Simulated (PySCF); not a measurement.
# Ways to converge the SCF of F2

Do solver options change the result for F2, or only the number of cycles?

The runs use PySCF 2.14.0; method and basis as typed in the scripts.

## (1) Starting geometry

F2: 2 atoms, charge 0, spin multiplicity 1.

Bond lengths: F1–F2 1.230 Å.

## (2) Base script

Contents of input.py:

```python
from pyscf import gto, scf

mol = gto.M(
    atom='F 0 0 0; F 0 0 1.23',
    basis='crenbl',
    ecp={'F': 'crenbl'},
    charge=0,
    spin=0,
    verbose=4,
)
mf = scf.RHF(mol)
mf.kernel()
mf.mulliken_pop()
mf.dip_moment()
print('orbital energies (hartree):', mf.mo_energy[..., max(0, mol.nelec[1]-3):mol.nelec[0]+3].round(4))
```

The run is started by

```sh
python input.py
```

The log of this run is left out.

In short: E(SCF) = -47.574990 Eh, 7 cycles, μ = 0.00 D.

The bond length is a typed value, not an optimised one.

## (3) Level shift 0.1 hartree

Run 1 changes level shift: none → 0.1 hartree.

Changes to input.py since step 2:

```diff
@@ -11,2 +11,3 @@
 mf = scf.RHF(mol)
+mf.level_shift = 0.1
 mf.kernel()
```

The run is started by

```sh
python input.py
```

The program printed (excerpt; [...] marks lines left out):

```text
[lines on the frontier levels of each cycle are left out]
PySCF version 2.14.0

[INPUT] verbose = 4
[INPUT] num. atoms = 2
[INPUT] num. electrons = 14
[INPUT] charge = 0
[INPUT] spin (= nelec alpha-beta = 2S) = 0
[INPUT] symmetry False subgroup None
[INPUT] Mole.unit = angstrom
[INPUT] Symbol           X                Y                Z      unit          X                Y                Z       unit  Magmom
[INPUT]  1 F      0.000000000000   0.000000000000   0.000000000000 AA    0.000000000000   0.000000000000   0.000000000000 Bohr   0.0
[INPUT]  2 F      0.000000000000   0.000000000000   1.230000000000 AA    0.000000000000   0.000000000000   2.324363133215 Bohr   0.0

nuclear repulsion = 21.0810433618537
number of shells = 16
number of NR pGTOs = 32
number of NR cGTOs = 32
basis = crenbl
ecp = {'F': 'crenbl'}

******** <class 'pyscf.scf.hf.RHF'> ********
method = RHF
initial guess = minao
damping factor = 0
level_shift factor = 0.1
DIIS = <class 'pyscf.scf.diis.CDIIS'>
diis_start_cycle = 1
diis_space = 8
diis_damp = 0
SCF conv_tol = 1e-09
SCF conv_tol_grad = None
SCF max_cycles = 50
direct_scf = True
direct_scf_tol = 1e-13
Set gradient conv threshold to 3.16228e-05
Initial guess from minao.
init E= -36.0643540726959
cycle= 1 E= -47.5375264894005  delta_E= -11.5  |g|= 0.683  |ddm|= 1.58
cycle= 2 E= -47.5723541729458  delta_E= -0.0348  |g|= 0.111  |ddm|= 0.343
cycle= 3 E= -47.574749500655  delta_E= -0.0024  |g|= 0.0334  |ddm|= 0.0836
cycle= 4 E= -47.5749737042731  delta_E= -0.000224  |g|= 0.00731  |ddm|= 0.0224
cycle= 5 E= -47.5749902226058  delta_E= -1.65e-05  |g|= 0.00044  |ddm|= 0.00707
cycle= 6 E= -47.5749902892246  delta_E= -6.66e-08  |g|= 5.22e-05  |ddm|= 0.000395
cycle= 7 E= -47.5749902901348  delta_E= -9.1e-10  |g|= 6.03e-06  |ddm|= 5.33e-05
Extra cycle  E= -47.5749902901447  delta_E= -9.95e-12  |g|= 1.58e-06  |ddm|= 4.67e-06
converged SCF energy = -47.5749902901447
 ** Mulliken pop  **
pop of  0 F 2s           -0.05980
pop of  0 F 3s            0.99958
pop of  0 F 4s            0.60503
pop of  0 F 5s            0.44684
pop of  0 F 2px           0.04179
pop of  0 F 2py           0.04179
pop of  0 F 2pz           0.01911
pop of  0 F 3px           0.42011
pop of  0 F 3py           0.42011
pop of  0 F 3pz           0.19329
pop of  0 F 4px           0.98542
pop of  0 F 4py           0.98542
pop of  0 F 4pz           0.59172
pop of  0 F 5px           0.55268
pop of  0 F 5py           0.55268
pop of  0 F 5pz           0.20422
pop of  1 F 2s           -0.05980
pop of  1 F 3s            0.99958
pop of  1 F 4s            0.60503
pop of  1 F 5s            0.44684
pop of  1 F 2px           0.04179
pop of  1 F 2py           0.04179
pop of  1 F 2pz           0.01911
pop of  1 F 3px           0.42011
pop of  1 F 3py           0.42011
pop of  1 F 3pz           0.19329
pop of  1 F 4px           0.98542
pop of  1 F 4py           0.98542
pop of  1 F 4pz           0.59172
pop of  1 F 5px           0.55268
pop of  1 F 5py           0.55268
pop of  1 F 5pz           0.20422
 ** Mulliken atomic charges  **
charge of    0F =     -0.00000
charge of    1F =      0.00000
Dipole moment(X, Y, Z, Debye):  0.00000, -0.00000,  0.00000
orbital energies (hartree): [-0.8135 -0.6347 -0.6347  0.2512  0.6126  0.8195]
```

Wall time 0.79 s (1 thread, shared host).

This run: E(SCF) = -47.574990 Eh (no change), 7 cycles, μ = 0.00 D.

## (4) Second-order solver on

Run 2 changes second-order solver: off → on.

Changes to input.py since step 2:

```diff
@@ -11,2 +11,3 @@
 mf = scf.RHF(mol)
+mf = mf.newton()
 mf.kernel()
```

The run is started by

```sh
python input.py
```

The program printed:

```text
[... 20 set-up lines left out, the same as in an earlier log ...]
******** <class 'pyscf.soscf.newton_ah.SecondOrderRHF'> ********
method = SecondOrderRHF
[... 2 set-up lines left out, the same as in an earlier log ...]
level_shift factor = 0
[... 9 set-up lines left out, the same as in an earlier log ...]
******** <class 'pyscf.scf.hf.RHF'> Newton solver flags ********
SCF tol = 1e-09
conv_tol_grad = None
max. SCF cycles = 50
[... 2 set-up lines left out, the same as in an earlier log ...]
max_cycle_inner = 12
max_stepsize = 0.05
ah_start_tol = 1e+09
ah_level_shift = 0
ah_conv_tol = 1e-12
ah_lindep = 1e-14
ah_start_cycle = 1
ah_max_cycle = 40
ah_grad_trust_region = 2.5
kf_interval = 4
kf_trust_region = 5
canonicalization = True
Set conv_tol_grad to 3.16228e-05
[... 1 set-up line left out, the same as in an earlier log ...]
Initial guess E= -47.544306807858  |g|= 0.629989
macro= 0  E= -47.5749900570677  delta_E= -0.0306832  |g|= 0.0208764  3 KF 9 JK
macro= 1  E= -47.5749902901454  delta_E= -2.33078e-07  |g|= 2.14365e-05  2 KF 6 JK
macro= 2  E= -47.5749902901453  delta_E= 9.9476e-14  |g|= 1.31655e-06  1 KF 2 JK
Canonicalize SCF orbitals
macro X = 3  E=-47.5749902901453  |g|= 1.31655e-06  total 7 KF 21 JK
converged SCF energy = -47.5749902901453
 ** Mulliken pop  **
pop of  0 F 2s           -0.05980
pop of  0 F 3s            0.99958
pop of  0 F 4s            0.60503
pop of  0 F 5s            0.44684
pop of  0 F 2px           0.04179
pop of  0 F 2py           0.04179
pop of  0 F 2pz           0.01911
pop of  0 F 3px           0.42011
pop of  0 F 3py           0.42011
pop of  0 F 3pz           0.19329
pop of  0 F 4px           0.98542
pop of  0 F 4py           0.98542
pop of  0 F 4pz           0.59172
pop of  0 F 5px           0.55268
pop of  0 F 5py           0.55268
pop of  0 F 5pz           0.20422
pop of  1 F 2s           -0.05980
pop of  1 F 3s            0.99958
pop of  1 F 4s            0.60503
pop of  1 F 5s            0.44684
pop of  1 F 2px           0.04179
pop of  1 F 2py           0.04179
pop of  1 F 2pz           0.01911
pop of  1 F 3px           0.42011
pop of  1 F 3py           0.42011
pop of  1 F 3pz           0.19329
pop of  1 F 4px           0.98542
pop of  1 F 4py           0.98542
pop of  1 F 4pz           0.59172
pop of  1 F 5px           0.55268
pop of  1 F 5py           0.55268
pop of  1 F 5pz           0.20422
 ** Mulliken atomic charges  **
charge of    0F =     -0.00000
charge of    1F =      0.00000
Dipole moment(X, Y, Z, Debye):  0.00000,  0.00000, -0.00000
orbital energies (hartree): [-0.8135 -0.6347 -0.6347  0.2512  0.6126  0.8195]
```

Run time: 1.1 s. Hardware: 1 thread, shared host.

This run: E(SCF) = -47.574990 Eh (no change), 3 macro-iterations, μ = 0.00 D.

## (5) Initial guess 1e

Run 3 changes initial guess: minao → 1e.

Changes to input.py since step 2:

```diff
@@ -11,2 +11,3 @@
 mf = scf.RHF(mol)
+mf.init_guess = '1e'
 mf.kernel()
```

The run is started by

```sh
python input.py
```

The program printed (excerpt; [...] marks lines left out):

```text
[lines on the frontier levels of each cycle are left out]
[... 22 set-up lines left out, the same as in an earlier log ...]
initial guess = 1e
[... 12 set-up lines left out, the same as in an earlier log ...]
Initial guess from hcore.
init E= -39.2766885707438
cycle= 1 E= -45.4291068119534  delta_E= -6.15  |g|= 3.69  |ddm|= 5.42
cycle= 2 E= -47.2357557951838  delta_E= -1.81  |g|= 1.79  |ddm|= 2.79
cycle= 3 E= -47.5720820753051  delta_E= -0.336  |g|= 0.141  |ddm|= 0.706
cycle= 4 E= -47.5749304726228  delta_E= -0.00285  |g|= 0.0138  |ddm|= 0.0821
cycle= 5 E= -47.5749898812137  delta_E= -5.94e-05  |g|= 0.00129  |ddm|= 0.0132
cycle= 6 E= -47.5749902887799  delta_E= -4.08e-07  |g|= 6.61e-05  |ddm|= 0.000985
cycle= 7 E= -47.5749902901213  delta_E= -1.34e-09  |g|= 9.66e-06  |ddm|= 0.000131
cycle= 8 E= -47.5749902901455  delta_E= -2.42e-11  |g|= 3.38e-07  |ddm|= 1.23e-05
Extra cycle  E= -47.5749902901455  delta_E= -2.84e-14  |g|= 6.49e-08  |ddm|= 4.62e-07
converged SCF energy = -47.5749902901455
 ** Mulliken pop  **
pop of  0 F 2s           -0.05980
pop of  0 F 3s            0.99958
pop of  0 F 4s            0.60503
pop of  0 F 5s            0.44684
pop of  0 F 2px           0.04179
pop of  0 F 2py           0.04179
pop of  0 F 2pz           0.01911
pop of  0 F 3px           0.42011
pop of  0 F 3py           0.42011
pop of  0 F 3pz           0.19329
pop of  0 F 4px           0.98542
pop of  0 F 4py           0.98542
pop of  0 F 4pz           0.59172
pop of  0 F 5px           0.55268
pop of  0 F 5py           0.55268
pop of  0 F 5pz           0.20422
pop of  1 F 2s           -0.05980
pop of  1 F 3s            0.99958
pop of  1 F 4s            0.60503
pop of  1 F 5s            0.44684
pop of  1 F 2px           0.04179
pop of  1 F 2py           0.04179
pop of  1 F 2pz           0.01911
pop of  1 F 3px           0.42011
pop of  1 F 3py           0.42011
pop of  1 F 3pz           0.19329
pop of  1 F 4px           0.98542
pop of  1 F 4py           0.98542
pop of  1 F 4pz           0.59172
pop of  1 F 5px           0.55268
pop of  1 F 5py           0.55268
pop of  1 F 5pz           0.20422
 ** Mulliken atomic charges  **
charge of    0F =     -0.00000
charge of    1F =      0.00000
Dipole moment(X, Y, Z, Debye):  0.00000,  0.00000,  0.00000
orbital energies (hartree): [-0.8135 -0.6347 -0.6347  0.2512  0.6126  0.8195]
```

Run time: 0.84 s. Hardware: 1 thread, shared host.

This run: E(SCF) = -47.574990 Eh (no change), 8 cycles, μ = 0.00 D.

## (6) Damping 0.5

Run 4 changes damping: none → 0.5.

Changes to input.py since step 2:

```diff
@@ -11,2 +11,4 @@
 mf = scf.RHF(mol)
+mf.damp = 0.5
+mf.diis_start_cycle = 8
 mf.kernel()
```

The run is started by

```sh
python input.py
```

The program printed (excerpt; [...] marks lines left out):

```text
[lines on the frontier levels of each cycle are left out]
[... 23 set-up lines left out, the same as in an earlier log ...]
damping factor = 0.5
[... 2 set-up lines left out, the same as in an earlier log ...]
diis_start_cycle = 8
[... 9 set-up lines left out, the same as in an earlier log ...]
init E= -36.0643540726959
cycle= 1 E= -47.544306807858  delta_E= -11.5  |g|= 0.63  |ddm|= 1.58
cycle= 2 E= -47.5664809527474  delta_E= -0.0222  |g|= 0.315  |ddm|= 0.169
cycle= 3 E= -47.572156402537  delta_E= -0.00568  |g|= 0.165  |ddm|= 0.0907
cycle= 4 E= -47.5739719994192  delta_E= -0.00182  |g|= 0.0885  |ddm|= 0.0527
cycle= 5 E= -47.5746104385298  delta_E= -0.000638  |g|= 0.0486  |ddm|= 0.0314
cycle= 6 E= -47.5748454431603  delta_E= -0.000235  |g|= 0.0274  |ddm|= 0.0188
cycle= 7 E= -47.5749342509299  delta_E= -8.88e-05  |g|= 0.0158  |ddm|= 0.0113
cycle= 8 E= -47.5749866248382  delta_E= -5.24e-05  |g|= 0.00339  |ddm|= 0.0137
cycle= 9 E= -47.5749900306013  delta_E= -3.41e-06  |g|= 0.000913  |ddm|= 0.00297
cycle= 10 E= -47.5749902899819  delta_E= -2.59e-07  |g|= 2.98e-05  |ddm|= 0.00096
cycle= 11 E= -47.5749902901318  delta_E= -1.5e-10  |g|= 8.63e-06  |ddm|= 3.56e-05
Extra cycle  E= -47.5749902901441  delta_E= -1.23e-11  |g|= 3.25e-06  |ddm|= 8.74e-06
converged SCF energy = -47.5749902901441
 ** Mulliken pop  **
pop of  0 F 2s           -0.05980
pop of  0 F 3s            0.99958
pop of  0 F 4s            0.60503
pop of  0 F 5s            0.44684
pop of  0 F 2px           0.04179
pop of  0 F 2py           0.04179
pop of  0 F 2pz           0.01911
pop of  0 F 3px           0.42011
pop of  0 F 3py           0.42011
pop of  0 F 3pz           0.19329
pop of  0 F 4px           0.98542
pop of  0 F 4py           0.98542
pop of  0 F 4pz           0.59172
pop of  0 F 5px           0.55268
pop of  0 F 5py           0.55268
pop of  0 F 5pz           0.20422
pop of  1 F 2s           -0.05980
pop of  1 F 3s            0.99958
pop of  1 F 4s            0.60503
pop of  1 F 5s            0.44684
pop of  1 F 2px           0.04179
pop of  1 F 2py           0.04179
pop of  1 F 2pz           0.01911
pop of  1 F 3px           0.42011
pop of  1 F 3py           0.42011
pop of  1 F 3pz           0.19329
pop of  1 F 4px           0.98542
pop of  1 F 4py           0.98542
pop of  1 F 4pz           0.59172
pop of  1 F 5px           0.55268
pop of  1 F 5py           0.55268
pop of  1 F 5pz           0.20422
 ** Mulliken atomic charges  **
charge of    0F =     -0.00000
charge of    1F =      0.00000
Dipole moment(X, Y, Z, Debye):  0.00000,  0.00000,  0.00000
orbital energies (hartree): [-0.8135 -0.6347 -0.6347  0.2512  0.6126  0.8195]
```

Wall time 0.88 s (1 thread, shared host).

Outcome: E(SCF) = -47.574990 Eh (no change), 11 cycles, μ = 0.00 D.

The script also starts DIIS later, which adds to the count of cycles.

## (7) Convergence threshold 1e-07 hartree

Run 5 changes convergence threshold: default → 1e-07 hartree.

Changes to input.py since step 2:

```diff
@@ -11,2 +11,3 @@
 mf = scf.RHF(mol)
+mf.conv_tol = 1e-07
 mf.kernel()
```

The run is started by

```sh
python input.py
```

The program printed (excerpt; [...] marks lines left out):

```text
[lines on the frontier levels of each cycle are left out]
[... 29 set-up lines left out, the same as in an earlier log ...]
SCF conv_tol = 1e-07
[... 4 set-up lines left out, the same as in an earlier log ...]
Set gradient conv threshold to 0.000316228
[... 1 set-up line left out, the same as in an earlier log ...]
init E= -36.0643540726959
cycle= 1 E= -47.544306807858  delta_E= -11.5  |g|= 0.63  |ddm|= 1.58
cycle= 2 E= -47.5729832972722  delta_E= -0.0287  |g|= 0.106  |ddm|= 0.335
cycle= 3 E= -47.5748025903403  delta_E= -0.00182  |g|= 0.034  |ddm|= 0.0752
cycle= 4 E= -47.5749811550932  delta_E= -0.000179  |g|= 0.00565  |ddm|= 0.0183
cycle= 5 E= -47.5749902816841  delta_E= -9.13e-06  |g|= 0.000184  |ddm|= 0.00529
cycle= 6 E= -47.5749902899536  delta_E= -8.27e-09  |g|= 2.68e-05  |ddm|= 0.000332
Extra cycle  E= -47.5749902901319  delta_E= -1.78e-10  |g|= 6.95e-06  |ddm|= 3.43e-05
converged SCF energy = -47.5749902901319
 ** Mulliken pop  **
pop of  0 F 2s           -0.05980
pop of  0 F 3s            0.99958
pop of  0 F 4s            0.60503
pop of  0 F 5s            0.44684
pop of  0 F 2px           0.04179
pop of  0 F 2py           0.04179
pop of  0 F 2pz           0.01911
pop of  0 F 3px           0.42011
pop of  0 F 3py           0.42011
pop of  0 F 3pz           0.19329
pop of  0 F 4px           0.98542
pop of  0 F 4py           0.98542
pop of  0 F 4pz           0.59172
pop of  0 F 5px           0.55268
pop of  0 F 5py           0.55268
pop of  0 F 5pz           0.20422
pop of  1 F 2s           -0.05980
pop of  1 F 3s            0.99958
pop of  1 F 4s            0.60503
pop of  1 F 5s            0.44684
pop of  1 F 2px           0.04179
pop of  1 F 2py           0.04179
pop of  1 F 2pz           0.01911
pop of  1 F 3px           0.42011
pop of  1 F 3py           0.42011
pop of  1 F 3pz           0.19329
pop of  1 F 4px           0.98542
pop of  1 F 4py           0.98542
pop of  1 F 4pz           0.59172
pop of  1 F 5px           0.55268
pop of  1 F 5py           0.55268
pop of  1 F 5pz           0.20422
 ** Mulliken atomic charges  **
charge of    0F =     -0.00000
charge of    1F =      0.00000
Dipole moment(X, Y, Z, Debye):  0.00000, -0.00000,  0.00000
orbital energies (hartree): [-0.8135 -0.6347 -0.6347  0.2512  0.6126  0.8195]
```

Run time: 0.89 s. Hardware: 1 thread, shared host.

This run: E(SCF) = -47.574990 Eh (no change), 6 cycles, μ = 0.00 D.

## (8) Smearing width 0.005 hartree

Run 6 changes smearing width: none → 0.005 hartree.

Changes to input.py since step 2:

```diff
@@ -11,2 +11,3 @@
 mf = scf.RHF(mol)
+mf = scf.addons.smearing_(mf, sigma=0.005, method='fermi')
 mf.kernel()
```

The run is started by

```sh
python input.py
```

The program printed:

```text
[... 20 set-up lines left out, the same as in an earlier log ...]
******** <class 'pyscf.scf.smearing.SmearingRHF'> ********
method = SmearingRHF
[... 14 set-up lines left out, the same as in an earlier log ...]
init E= -36.0643540726959
    sigma = 0.005  Optimized mu = -0.303791161186  entropy = -0
    Total E(T) = -47.544306807858  Free energy = -47.544306807858  E0 = -47.544306807858
cycle= 1 E= -47.544306807858  delta_E= -11.5  |g|= 0.376  |ddm|= 1.58
    sigma = 0.005  Optimized mu = -0.306306261289  entropy = -0
    Total E(T) = -47.5729832972722  Free energy = -47.5729832972722  E0 = -47.5729832972722
cycle= 2 E= -47.5729832972722  delta_E= -0.0287  |g|= 0.109  |ddm|= 0.335
    sigma = 0.005  Optimized mu = -0.236607619923  entropy = -0
    Total E(T) = -47.5748025903403  Free energy = -47.5748025903403  E0 = -47.5748025903403
cycle= 3 E= -47.5748025903403  delta_E= -0.00182  |g|= 0.0314  |ddm|= 0.0752
    sigma = 0.005  Optimized mu = -0.249930598351  entropy = -0
    Total E(T) = -47.5749811550932  Free energy = -47.5749811550932  E0 = -47.5749811550932
cycle= 4 E= -47.5749811550932  delta_E= -0.000179  |g|= 0.00439  |ddm|= 0.0183
    sigma = 0.005  Optimized mu = -0.248488787332  entropy = -0
    Total E(T) = -47.5749902816841  Free energy = -47.5749902816841  E0 = -47.5749902816841
cycle= 5 E= -47.5749902816841  delta_E= -9.13e-06  |g|= 0.000136  |ddm|= 0.00529
    sigma = 0.005  Optimized mu = -0.248571425955  entropy = -0
    Total E(T) = -47.5749902899536  Free energy = -47.5749902899536  E0 = -47.5749902899536
cycle= 6 E= -47.5749902899536  delta_E= -8.27e-09  |g|= 1.8e-05  |ddm|= 0.000332
    sigma = 0.005  Optimized mu = -0.248561783377  entropy = -0
    Total E(T) = -47.5749902901447  Free energy = -47.5749902901447  E0 = -47.5749902901447
cycle= 7 E= -47.5749902901447  delta_E= -1.91e-10  |g|= 1.23e-06  |ddm|= 4.29e-05
    sigma = 0.005  Optimized mu = -0.248562303619  entropy = -0
    Total E(T) = -47.5749902901455  Free energy = -47.5749902901455  E0 = -47.5749902901455
Extra cycle  E= -47.5749902901455  delta_E= -7.96e-13  |g|= 3.93e-07  |ddm|= 1.51e-06
converged SCF energy = -47.5749902901455
 ** Mulliken pop  **
pop of  0 F 2s           -0.05980
pop of  0 F 3s            0.99958
pop of  0 F 4s            0.60503
pop of  0 F 5s            0.44684
pop of  0 F 2px           0.04179
pop of  0 F 2py           0.04179
pop of  0 F 2pz           0.01911
pop of  0 F 3px           0.42011
pop of  0 F 3py           0.42011
pop of  0 F 3pz           0.19329
pop of  0 F 4px           0.98542
pop of  0 F 4py           0.98542
pop of  0 F 4pz           0.59172
pop of  0 F 5px           0.55268
pop of  0 F 5py           0.55268
pop of  0 F 5pz           0.20422
pop of  1 F 2s           -0.05980
pop of  1 F 3s            0.99958
pop of  1 F 4s            0.60503
pop of  1 F 5s            0.44684
pop of  1 F 2px           0.04179
pop of  1 F 2py           0.04179
pop of  1 F 2pz           0.01911
pop of  1 F 3px           0.42011
pop of  1 F 3py           0.42011
pop of  1 F 3pz           0.19329
pop of  1 F 4px           0.98542
pop of  1 F 4py           0.98542
pop of  1 F 4pz           0.59172
pop of  1 F 5px           0.55268
pop of  1 F 5py           0.55268
pop of  1 F 5pz           0.20422
 ** Mulliken atomic charges  **
charge of    0F =      0.00000
charge of    1F =     -0.00000
Dipole moment(X, Y, Z, Debye): -0.00000,  0.00000, -0.00000
orbital energies (hartree): [-0.8135 -0.6347 -0.6347  0.2512  0.6126  0.8195]
```

Run time: 0.86 s. Hardware: 1 thread, shared host.

This run: E(SCF) = -47.574990 Eh (no change), 7 cycles, μ = 0.00 D.

The energy is that at the smeared occupations, without the entropy term.

## (9) Comparison

```
                                run  E(SCF) (hartree)  from base (eV)   cycles  gap (eV)
                               base        -47.574990               0        7     24.11
            level shift 0.1 hartree        -47.574990          0.0000        7     24.11
             second-order solver on        -47.574990          0.0000  3 macro     24.11
                   initial guess 1e        -47.574990          0.0000        8     24.11
                        damping 0.5        -47.574990          0.0000       11     24.11
convergence threshold 1e-07 hartree        -47.574990          0.0000        6     24.11
       smearing width 0.005 hartree        -47.574990          0.0000        7       n/a
```

Wall time on 1 thread, shared host, start-up included: base 0.86 s; level shift 0.1 hartree 0.79 s; second-order solver on 1.1 s; initial guess 1e 0.84 s; damping 0.5 0.88 s; convergence threshold 1e-07 hartree 0.89 s; smearing width 0.005 hartree 0.86 s.

Distance from each run's final energy (log10 hartree) by cycle:

```
                                run  cycle 1  cycle 2  cycle 3  cycle 5  cycle 8  cycle 12
                               base     -1.5     -2.7     -3.7     -8.1     done      done
            level shift 0.1 hartree     -1.4     -2.6     -3.6     -7.2     done      done
             second-order solver on     -6.6    < -11    < -11     done     done      done
                   initial guess 1e      0.3     -0.5     -2.5     -6.4    < -11      done
                        damping 0.5     -1.5     -2.1     -2.5     -3.4     -5.4      done
convergence threshold 1e-07 hartree     -1.5     -2.7     -3.7     -8.1     done      done
       smearing width 0.005 hartree     -1.5     -2.7     -3.7     -8.1     done      done
```

The SCF energy stays the same, to the digits that matter, with level shift 0.1 hartree or second-order solver on or initial guess 1e or damping 0.5 or convergence threshold 1e-07 hartree or smearing width 0.005 hartree. The base needs 7 cycles and the run with damping 0.5 needs 11.
